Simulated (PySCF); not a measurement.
Identify the unknown among the candidates.

All candidates are C5H8.

* XPS: C1s 289.9 (×2), C1s 290.4, C1s 290.5 (×2) eV [ΔSCF SCAN, pcX-2 on the ionised atom, pcseg-1 elsewhere, spin-free X2C]
* Rotational structure: rotational constants A, B, C: 7.397, 7.342, 3.987 GHz [GFN2-xTB]
* 1H NMR: chemical shifts (computed TMS as zero) by class: 5.93 (2 H), 2.52 (4 H), 1.89 (2 H) ppm [GIAO PBE0/pcSseg-1]
* UV, first state: lowest singlet excitation: 6.96 eV (178 nm, f = 0.009) [TDDFT wB97X-D/def2-SVPD]
* 13C NMR: chemical shifts (computed TMS as zero) by class: 137.9 (2 C), 37.0 (2 C), 24.7 (1 C) ppm [GIAO PBE0/pcSseg-1]
* UV, strongest line: among the 8 lowest singlet transitions: S2 at 7.13 eV (174 nm, f = 0.253) [TDDFT wB97X-D/def2-SVPD]

The electronic properties come from PySCF, for the isolated species, density fitting. Levels stand in brackets. One conformer (not necessarily the lowest) at the GFN2-xTB geometry, without solvent, vibrations or thermal averaging. NMR classes are plain means over equivalent atoms (diastereotopic ones count apart unless rotation or inversion swaps them), as if these changed places fast.

Task: Which candidate is it?
A. `C=C=C(C)C`
B. `C=C1C[C@@H]1C`
C. `C1=CCCC1`
D. `CCC1=CC1`
E. `C=CCC=C`

Result: C. It is `C1=CCCC1`. Numbering: `[CH:1]1=[CH:2][CH2:3][CH2:4][CH2:5]1`. Its formula, C5H8, gives 2 degrees of unsaturation: 1 ring and 1 π bond in the structure found. 5 carbons fall into 3 classes; from least to most shielded: alkene CH carbon [C1/C2] (137.9 ppm, 2 C), allylic carbon [C3/C5] (37.0 ppm, 2 C), ring CH2 carbon [C4] (24.7 ppm). Hydrogen classes from least to most shielded: 2 H on 2 alkene CH carbons, C1/C2 (5.93 ppm), 4 H on 2 allylic carbons, C3/C5 (2.52 ppm), 2 H on a ring CH2 carbon, C4 (1.89 ppm). The core levels belong to: C1s 289.9 eV, alkene CH carbon [C1/C2]; C1s 290.4 eV, ring CH2 carbon [C4]; C1s 290.5 eV, allylic carbon [C3/C5]. The optimised geometry has point group Cs and is an asymmetric top.

The others, at the same levels:
- `C=CCC=C` fails: its computed 13C shifts are 146.9 (2 C), 122.0 (2 C), 47.2 (1 C) ppm, 1H shifts are 5.98 (2 H), 5.42 (2 H), 5.28 (2 H), 2.91 (2 H) ppm and rotational constant A is 19.666 GHz (against 7.397 GHz).
- `C=C1C[C@@H]1C` fails: it has 5 carbon classes against 3; its computed 13C shifts are 146.2 (1 C), 109.3 (1 C), 20.6 (1 C), 14.0 (1 C), 12.1 (1 C) ppm, core binding energies are C1s 290.0, C1s 290.3, C1s 290.5, C1s 290.6, C1s 290.7 eV and 1H shifts are 5.85 (1 H), 5.78 (1 H), 1.43 (1 H), 1.21 (1 H), 1.18 (3 H), 0.62 (1 H) ppm.
- `C=C=C(C)C` fails: it has 4 carbon classes against 3; its computed 13C shifts are 219.1 (1 C), 100.2 (1 C), 76.1 (1 C), 23.2 (2 C) ppm, 1H shifts are 4.81 (2 H), 1.79 (6 H) ppm and rotational constant A is 8.426 GHz (against 7.397 GHz).
- `CCC1=CC1` fails: it has 5 carbon classes against 3; its computed 13C shifts are 132.2 (1 C), 106.8 (1 C), 26.0 (1 C), 14.1 (1 C), 9.1 (1 C) ppm, 1H shifts are 6.65 (1 H), 2.65 (2 H), 1.34 (3 H), 0.97 (2 H) ppm and rotational constant A is 14.235 GHz (against 7.397 GHz).

Each candidate is one conformer, not necessarily the lowest. The conformers computed, where there is a choice (atom-mapped SMILES and torsion angles):
- `[CH2:1]=[CH:2][CH2:3][CH:4]=[CH2:5]`: C1–C2–C3–C4 117°, C2–C3–C4–C5 117°
- `[CH3:1][CH2:2][C:3]1=[CH:4][CH2:5]1`: C1–C2–C3–C4 0°

Time and hardware: 11 timed runs behind this (inputs of 13 atoms) took 8.6 to 32 s of wall time each (median 13 s), on one thread of Arm Neoverse N1 (where recorded). Among them: PBE0/pcSseg-1 NMR shielding (5 runs), 8.6 to 20 s each; TDDFT wB97X-D/def2-SVPD, 13 s; TDDFT PBE0/def2-SVPD (3 runs), 12 to 26 s each. This isn't a like-for-like benchmark. Some hosts were shared with other jobs.
